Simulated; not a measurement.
Diamond-structure Ge: vacancy formation energy by level of theory

No measured value is used here.

```json
[
 {"level (code)": "LDA", "value (eV)": "2.31"},
 {"level (code)": "PBE", "value (eV)": "2.30"},
 {"level (code)": "r²SCAN", "value (eV)": "2.86"}
]
```

Sites in the supercell: LDA 64, PBE 64, r²SCAN 64. LDA, PBE, r²SCAN: the atoms around the vacancy were relaxed with its tetrahedral symmetry kept, so any Jahn–Teller distortion is left out, and the cell size is not converged. Each level is taken at its own relaxed cell. The program's density-functional and Hartree–Fock values are scalar-relativistic unless marked +SOC, with PAW data made under PBE.

The program is a quantum-chemistry and plane-wave code.
